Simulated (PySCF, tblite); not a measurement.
# AlPH3+: diradical character, part 2 of 4

tblite 0.8.0 and PySCF 2.14.0. Atoms count from 0. The steps go on from the part before.

### Step 8. Diradical character: BHandHLYP/def2-TZVP, geometry of multiplicity 3

Job settings and geometry (Å):

```
{"job": {"kind": "bs", "xc": "BHandHLYP", "basis": "def2-TZVP", "rks": true, "grid": 1}, "charge": 1, "high_spin_multiplicity": 3}
P      1.403313    -0.555546    -0.045185
Al    -1.035141    -0.007459     0.004180
H      2.499858     0.352867    -0.018977
H     -1.013376     1.561010     0.063322
H     -1.837511    -1.345167    -0.037812
```

With the program's defaults for keys left out, this is: BHandHLYP/def2-TZVP high-spin, broken-symmetry and restricted single points, gas phase.

Output:

```text
high-spin state, multiplicity 3
final grid: 20184 points
cycle   1  E = -585.2322039744  dE = -8.973e-03  |g| = 1.910e-02  |ddm| = 1.380e-01
cycle   2  E = -585.2326283149  dE = -4.243e-04  |g| = 7.127e-03  |ddm| = 3.024e-02
cycle   3  E = -585.2326989166  dE = -7.060e-05  |g| = 3.421e-03  |ddm| = 1.343e-02
cycle   4  E = -585.2327195315  dE = -2.061e-05  |g| = 1.122e-03  |ddm| = 6.281e-03
cycle   5  E = -585.2327245920  dE = -5.060e-06  |g| = 4.488e-04  |ddm| = 3.793e-03
cycle   6  E = -585.2327253744  dE = -7.824e-07  |g| = 1.603e-04  |ddm| = 1.561e-03
cycle   7  E = -585.2327254675  dE = -9.304e-08  |g| = 4.617e-05  |ddm| = 5.937e-04
cycle   8  E = -585.2327254722  dE = -4.748e-09  |g| = 1.396e-05  |ddm| = 1.302e-04
converged SCF energy = -585.2327254722

broken-symmetry state, M_S = 0, start: spins of the second site flipped
final grid: 20184 points
cycle   1  E = -585.2222226256  dE = -6.831e-03  |g| = 2.178e-02  |ddm| = 8.770e-02
cycle   2  E = -585.2230296254  dE = -8.070e-04  |g| = 7.713e-03  |ddm| = 3.233e-02
cycle   3  E = -585.2232186046  dE = -1.890e-04  |g| = 3.513e-03  |ddm| = 2.017e-02
cycle   4  E = -585.2232486532  dE = -3.005e-05  |g| = 1.523e-03  |ddm| = 6.843e-03
cycle   5  E = -585.2232667098  dE = -1.806e-05  |g| = 4.019e-04  |ddm| = 8.620e-03
cycle   6  E = -585.2232677979  dE = -1.088e-06  |g| = 1.333e-04  |ddm| = 2.110e-03
cycle   7  E = -585.2232678955  dE = -9.760e-08  |g| = 5.524e-05  |ddm| = 6.361e-04
cycle   8  E = -585.2232679129  dE = -1.745e-08  |g| = 4.593e-05  |ddm| = 1.594e-04
cycle   9  E = -585.2232679323  dE = -1.938e-08  |g| = 4.318e-05  |ddm| = 1.936e-04
cycle  10  E = -585.2232679542  dE = -2.194e-08  |g| = 4.216e-05  |ddm| = 2.267e-04
cycle  11  E = -585.2232680024  dE = -4.818e-08  |g| = 4.049e-05  |ddm| = 5.143e-04
cycle  12  E = -585.2232681327  dE = -1.303e-07  |g| = 3.537e-05  |ddm| = 1.528e-03
cycle  13  E = -585.2232684569  dE = -3.242e-07  |g| = 1.659e-05  |ddm| = 5.957e-03
cycle  14  E = -585.2232685071  dE = -5.029e-08  |g| = 7.536e-06  |ddm| = 2.678e-03
cycle  15  E = -585.2232685104  dE = -3.251e-09  |g| = 2.596e-06  |ddm| = 6.169e-04
converged SCF energy = -585.2232685104

<S^2> high spin = 2.0092, broken symmetry = 0.9825
E(HS) - E(BS) = -2075.56 cm-1
J_noodleman = 2075.56 cm-1
J_unprojected = 1037.78 cm-1
J_yamaguchi = 2021.52 cm-1

restricted closed-shell singlet
final grid: 20184 points
cycle   1  E = -585.1934990410  dE = -4.679e-03  |g| = 3.170e-02  |ddm| = 1.659e-01
cycle   2  E = -585.1937295751  dE = -2.305e-04  |g| = 1.036e-02  |ddm| = 3.561e-02
cycle   3  E = -585.1937615230  dE = -3.195e-05  |g| = 1.351e-03  |ddm| = 9.885e-03
cycle   4  E = -585.1937623157  dE = -7.927e-07  |g| = 3.602e-04  |ddm| = 1.903e-03
cycle   5  E = -585.1937623821  dE = -6.636e-08  |g| = 6.818e-05  |ddm| = 5.491e-04
cycle   6  E = -585.1937623856  dE = -3.546e-09  |g| = 1.816e-05  |ddm| = 1.341e-04
converged SCF energy = -585.1937623856
```

Wall time 5.6 s (1 thread of Arm Neoverse N1, shared host); peak memory 0.3 GiB.

In short:

```csv
quantity,value
J (Yamaguchi),2022 cm⁻¹
"low less high spin, projected",11.6 kcal/mol
closed shell less high spin (no spin gap: the broken-symmetry state lies far lower),24.4 kcal/mol
```

### Step 9. Diradical character: TPSS/def2-TZVP, geometry of multiplicity 3

Job settings and geometry (Å):

```
{"job": {"kind": "bs", "xc": "TPSS", "basis": "def2-TZVP", "rks": true, "grid": 2}, "charge": 1, "high_spin_multiplicity": 3}
P      1.403313    -0.555546    -0.045185
Al    -1.035141    -0.007459     0.004180
H      2.499858     0.352867    -0.018977
H     -1.013376     1.561010     0.063322
H     -1.837511    -1.345167    -0.037812
```

With the program's defaults for keys left out, this is: TPSS/def2-TZVP high-spin, broken-symmetry and restricted single points, gas phase.

Output:

```text
high-spin state, multiplicity 3
final grid: 39936 points
cycle   1  E = -585.2811644695  dE = -1.612e-02  |g| = 2.906e-02  |ddm| = 2.160e-01
cycle   2  E = -585.2812817664  dE = -1.173e-04  |g| = 2.432e-02  |ddm| = 7.457e-02
cycle   3  E = -585.2818685990  dE = -5.868e-04  |g| = 6.204e-03  |ddm| = 4.137e-02
cycle   4  E = -585.2818909534  dE = -2.235e-05  |g| = 1.263e-03  |ddm| = 6.145e-03
cycle   5  E = -585.2818922333  dE = -1.280e-06  |g| = 7.852e-04  |ddm| = 2.497e-03
cycle   6  E = -585.2818927109  dE = -4.775e-07  |g| = 9.246e-05  |ddm| = 8.068e-04
cycle   7  E = -585.2818927217  dE = -1.080e-08  |g| = 6.948e-05  |ddm| = 2.536e-04
cycle   8  E = -585.2818927270  dE = -5.335e-09  |g| = 1.424e-05  |ddm| = 1.006e-04
converged SCF energy = -585.2818927270

broken-symmetry state, M_S = 0, start: spins of the second site flipped
final grid: 39936 points
cycle   1  E = -585.2697146170  dE = -6.078e-03  |g| = 2.249e-02  |ddm| = 1.494e-01
cycle   2  E = -585.2699135858  dE = -1.990e-04  |g| = 2.106e-02  |ddm| = 8.071e-02
cycle   3  E = -585.2703531042  dE = -4.395e-04  |g| = 3.658e-03  |ddm| = 3.843e-02
cycle   4  E = -585.2703631404  dE = -1.004e-05  |g| = 1.913e-03  |ddm| = 6.886e-03
cycle   5  E = -585.2703664863  dE = -3.346e-06  |g| = 5.244e-04  |ddm| = 2.970e-03
cycle   6  E = -585.2703667368  dE = -2.506e-07  |g| = 7.343e-05  |ddm| = 7.113e-04
cycle   7  E = -585.2703667414  dE = -4.547e-09  |g| = 2.890e-05  |ddm| = 1.101e-04
converged SCF energy = -585.2703667414

<S^2> high spin = 2.0095, broken symmetry = 0.9954
E(HS) - E(BS) = -2529.66 cm-1
J_noodleman = 2529.66 cm-1
J_unprojected = 1264.83 cm-1
J_yamaguchi = 2494.55 cm-1

restricted closed-shell singlet
final grid: 39936 points
cycle   1  E = -585.1808485545  dE =  5.064e-02  |g| = 2.804e-01  |ddm| = 1.519e+00
cycle   2  E = -585.1815125796  dE = -6.640e-04  |g| = 3.672e-01  |ddm| = 1.550e+00
cycle   3  E = -585.2312791861  dE = -4.977e-02  |g| = 1.220e-01  |ddm| = 3.543e-01
cycle   4  E = -585.2059083584  dE =  2.537e-02  |g| = 1.565e-01  |ddm| = 1.486e+00
cycle   5  E = -585.2346952431  dE = -2.879e-02  |g| = 7.886e-02  |ddm| = 1.486e+00
cycle   6  E = -585.2355971856  dE = -9.019e-04  |g| = 6.006e-02  |ddm| = 1.524e-01
cycle   7  E = -585.2229378724  dE =  1.266e-02  |g| = 1.202e-01  |ddm| = 1.133e+00
cycle   8  E = -585.2212008980  dE =  1.737e-03  |g| = 1.214e-01  |ddm| = 1.482e+00
cycle   9  E = -585.2357169812  dE = -1.452e-02  |g| = 5.632e-02  |ddm| = 1.166e+00
cycle  10  E = -585.1931939949  dE =  4.252e-02  |g| = 2.192e-01  |ddm| = 1.487e+00
cycle  11  E = -585.1933609258  dE = -1.669e-04  |g| = 2.181e-01  |ddm| = 1.687e-03
cycle  12  E = -585.2351625473  dE = -4.180e-02  |g| = 7.023e-02  |ddm| = 1.488e+00
cycle  13  E = -585.1966636100  dE =  3.850e-02  |g| = 2.017e-01  |ddm| = 1.487e+00
cycle  14  E = -585.2358493440  dE = -3.919e-02  |g| = 5.543e-02  |ddm| = 1.487e+00
cycle  15  E = -585.1985746938  dE =  3.727e-02  |g| = 1.913e-01  |ddm| = 1.486e+00
cycle  16  E = -585.1999611777  dE = -1.386e-03  |g| = 1.836e-01  |ddm| = 1.080e-01
cycle  17  E = -585.1962022328  dE =  3.759e-03  |g| = 2.019e-01  |ddm| = 2.320e-01
cycle  18  E = -585.2352270856  dE = -3.902e-02  |g| = 6.011e-02  |ddm| = 1.477e+00
cycle  19  E = -585.2327203149  dE =  2.507e-03  |g| = 7.606e-02  |ddm| = 8.521e-01
cycle  20  E = -585.1950003440  dE =  3.772e-02  |g| = 2.094e-01  |ddm| = 1.366e+00
cycle  21  E = -585.2018186927  dE = -6.818e-03  |g| = 1.781e-01  |ddm| = 2.045e-01
cycle  22  E = -585.2354214355  dE = -3.360e-02  |g| = 6.459e-02  |ddm| = 1.474e+00
cycle  23  E = -585.2354717996  dE = -5.036e-05  |g| = 6.350e-02  |ddm| = 1.333e-03
cycle  24  E = -585.1901786604  dE =  4.529e-02  |g| = 2.319e-01  |ddm| = 1.489e+00
cycle  25  E = -585.1926428603  dE = -2.464e-03  |g| = 2.210e-01  |ddm| = 1.233e-02
cycle  26  E = -585.1974319574  dE = -4.789e-03  |g| = 1.980e-01  |ddm| = 2.704e-02
cycle  27  E = -585.1924661092  dE =  4.966e-03  |g| = 2.209e-01  |ddm| = 9.127e-02
cycle  28  E = -585.1933663309  dE = -9.002e-04  |g| = 2.163e-01  |ddm| = 9.253e-02
cycle  29  E = -585.1996485625  dE = -6.282e-03  |g| = 1.847e-01  |ddm| = 4.355e-02
cycle  30  E = -585.2006776820  dE = -1.029e-03  |g| = 1.804e-01  |ddm| = 8.776e-02
cycle  31  E = -585.2326945210  dE = -3.202e-02  |g| = 1.105e-01  |ddm| = 1.486e+00
cycle  32  E = -585.2306936886  dE =  2.001e-03  |g| = 1.340e-01  |ddm| = 2.536e-02
cycle  33  E = -585.1878359679  dE =  4.286e-02  |g| = 2.383e-01  |ddm| = 1.491e+00
cycle  34  E = -585.1945304606  dE = -6.694e-03  |g| = 2.100e-01  |ddm| = 4.304e-02
cycle  35  E = -585.1928505951  dE =  1.680e-03  |g| = 2.177e-01  |ddm| = 1.654e-02
SCF not converged, last energy = -585.1928505951
restart with level shift 0.3
final grid: 39936 points
cycle   1  E = -585.2366499315  dE = -5.165e-03  |g| = 2.754e-02  |ddm| = 1.367e-01
cycle   2  E = -585.2369141270  dE = -2.642e-04  |g| = 6.682e-03  |ddm| = 3.369e-02
cycle   3  E = -585.2369510371  dE = -3.691e-05  |g| = 2.727e-03  |ddm| = 1.383e-02
cycle   4  E = -585.2369585717  dE = -7.535e-06  |g| = 1.259e-03  |ddm| = 5.878e-03
cycle   5  E = -585.2369604102  dE = -1.839e-06  |g| = 6.352e-04  |ddm| = 2.810e-03
cycle   6  E = -585.2369609109  dE = -5.007e-07  |g| = 3.259e-04  |ddm| = 1.416e-03
cycle   7  E = -585.2369610652  dE = -1.543e-07  |g| = 1.931e-04  |ddm| = 7.303e-04
cycle   8  E = -585.2369611300  dE = -6.477e-08  |g| = 1.268e-04  |ddm| = 4.212e-04
cycle   9  E = -585.2369611656  dE = -3.561e-08  |g| = 9.982e-05  |ddm| = 2.749e-04
cycle  10  E = -585.2369611915  dE = -2.593e-08  |g| = 8.692e-05  |ddm| = 2.139e-04
...
cycle  24  E = -585.2369613758  dE = -7.232e-09  |g| = 1.227e-04  |ddm| = 1.091e-04
cycle  25  E = -585.2369613810  dE = -5.188e-09  |g| = 1.532e-04  |ddm| = 9.538e-05
cycle  26  E = -585.2369613876  dE = -6.637e-09  |g| = 1.605e-04  |ddm| = 8.957e-05
cycle  27  E = -585.2369613942  dE = -6.600e-09  |g| = 1.658e-04  |ddm| = 8.652e-05
cycle  28  E = -585.2369614041  dE = -9.927e-09  |g| = 1.453e-04  |ddm| = 9.848e-05
cycle  29  E = -585.2369614066  dE = -2.486e-09  |g| = 1.829e-04  |ddm| = 8.039e-05
cycle  30  E = -585.2369614114  dE = -4.817e-09  |g| = 1.907e-04  |ddm| = 7.429e-05
cycle  31  E = -585.2369614227  dE = -1.129e-08  |g| = 1.537e-04  |ddm| = 9.786e-05
cycle  32  E = -585.2369614382  dE = -1.551e-08  |g| = 8.876e-05  |ddm| = 1.449e-04
cycle  33  E = -585.2369614477  dE = -9.499e-09  |g| = 9.048e-05  |ddm| = 1.178e-04
level shift removed, Fock matrix diagonalised once more
converged SCF energy = -585.2369614477
```

Run time: 39 s. Hardware: 1 thread of Arm Neoverse N1, shared host; peak memory 0.32 GiB.

From this job:

```
                                                                           quantity          value
                                                                      J (Yamaguchi)      2495 cm⁻¹
                                                      low less high spin, projected  14.3 kcal/mol
closed shell less high spin (no spin gap: the broken-symmetry state lies far lower)  28.2 kcal/mol
```

### Step 10. Diradical character: BHandHLYP/aug-cc-pVDZ, geometry of multiplicity 3

Job settings and geometry (Å):

```
{"job": {"kind": "bs", "xc": "BHandHLYP", "basis": "aug-cc-pVDZ", "rks": true, "grid": 1, "x2c": false}, "charge": 1, "high_spin_multiplicity": 3}
P      1.403313    -0.555546    -0.045185
Al    -1.035141    -0.007459     0.004180
H      2.499858     0.352867    -0.018977
H     -1.013376     1.561010     0.063322
H     -1.837511    -1.345167    -0.037812
```

Method: BHandHLYP/aug-cc-pVDZ high-spin, broken-symmetry and restricted single points, gas phase.

Output:

```text
high-spin state, multiplicity 3
final grid: 20184 points
cycle   1  E = -585.1782578566  dE =  5.904e-02  |g| = 1.806e-01  |ddm| = 2.694e+00
cycle   2  E = -585.2138239055  dE = -3.557e-02  |g| = 7.056e-02  |ddm| = 1.209e+00
cycle   3  E = -585.2181140691  dE = -4.290e-03  |g| = 1.420e-02  |ddm| = 3.468e-01
cycle   4  E = -585.2185006551  dE = -3.866e-04  |g| = 4.287e-03  |ddm| = 8.060e-02
cycle   5  E = -585.2185562937  dE = -5.564e-05  |g| = 1.740e-03  |ddm| = 2.911e-02
cycle   6  E = -585.2185667522  dE = -1.046e-05  |g| = 7.298e-04  |ddm| = 1.219e-02
cycle   7  E = -585.2185691171  dE = -2.365e-06  |g| = 2.837e-04  |ddm| = 6.816e-03
cycle   8  E = -585.2185694085  dE = -2.914e-07  |g| = 7.076e-05  |ddm| = 2.659e-03
cycle   9  E = -585.2185694237  dE = -1.516e-08  |g| = 2.364e-05  |ddm| = 6.007e-04
cycle  10  E = -585.2185694250  dE = -1.347e-09  |g| = 1.027e-05  |ddm| = 1.760e-04
converged SCF energy = -585.2185694250

broken-symmetry state, M_S = 0, start: spins of the second site flipped
final grid: 20184 points
cycle   1  E = -585.2072188327  dE = -5.662e-03  |g| = 1.724e-02  |ddm| = 1.545e-01
cycle   2  E = -585.2078473149  dE = -6.285e-04  |g| = 5.853e-03  |ddm| = 6.507e-02
cycle   3  E = -585.2080095423  dE = -1.622e-04  |g| = 2.664e-03  |ddm| = 4.458e-02
cycle   4  E = -585.2080423482  dE = -3.281e-05  |g| = 1.327e-03  |ddm| = 1.821e-02
cycle   5  E = -585.2080595766  dE = -1.723e-05  |g| = 2.340e-04  |ddm| = 2.277e-02
cycle   6  E = -585.2080598698  dE = -2.931e-07  |g| = 9.858e-05  |ddm| = 2.355e-03
cycle   7  E = -585.2080599212  dE = -5.141e-08  |g| = 4.982e-05  |ddm| = 9.809e-04
cycle   8  E = -585.2080599434  dE = -2.223e-08  |g| = 4.429e-05  |ddm| = 4.911e-04
cycle   9  E = -585.2080599638  dE = -2.042e-08  |g| = 4.297e-05  |ddm| = 4.701e-04
cycle  10  E = -585.2080599853  dE = -2.149e-08  |g| = 4.231e-05  |ddm| = 5.024e-04
cycle  11  E = -585.2080601151  dE = -1.298e-07  |g| = 3.867e-05  |ddm| = 3.207e-03
cycle  12  E = -585.2080605063  dE = -3.912e-07  |g| = 2.397e-05  |ddm| = 1.287e-02
cycle  13  E = -585.2080606900  dE = -1.837e-07  |g| = 1.187e-05  |ddm| = 1.297e-02
cycle  14  E = -585.2080607006  dE = -1.058e-08  |g| = 4.918e-06  |ddm| = 2.279e-03
cycle  15  E = -585.2080607045  dE = -3.890e-09  |g| = 1.173e-06  |ddm| = 2.321e-03
converged SCF energy = -585.2080607045

<S^2> high spin = 2.0082, broken symmetry = 0.9786
E(HS) - E(BS) = -2306.40 cm-1
J_noodleman = 2306.40 cm-1
J_unprojected = 1153.20 cm-1
J_yamaguchi = 2239.98 cm-1

restricted closed-shell singlet
final grid: 20184 points
cycle   1  E = -585.1787980442  dE = -3.495e-03  |g| = 2.269e-02  |ddm| = 4.639e-01
cycle   2  E = -585.1790054198  dE = -2.074e-04  |g| = 7.345e-03  |ddm| = 9.788e-02
cycle   3  E = -585.1790305424  dE = -2.512e-05  |g| = 1.011e-03  |ddm| = 2.496e-02
cycle   4  E = -585.1790313726  dE = -8.303e-07  |g| = 2.004e-04  |ddm| = 6.381e-03
cycle   5  E = -585.1790314025  dE = -2.986e-08  |g| = 3.696e-05  |ddm| = 1.147e-03
cycle   6  E = -585.1790314046  dE = -2.083e-09  |g| = 1.437e-05  |ddm| = 2.496e-04
converged SCF energy = -585.1790314046
```

Wall time 5.4 s (1 thread of Arm Neoverse N1, shared host); peak memory 0.32 GiB.

In short:

| quantity | value |
| --- | --- |
| J (Yamaguchi) | 2240 cm⁻¹ |
| low less high spin, projected | 12.9 kcal/mol |
| closed shell less high spin (no spin gap: the broken-symmetry state lies far lower) | 24.8 kcal/mol |

(Part 2 of 4 ends here.)
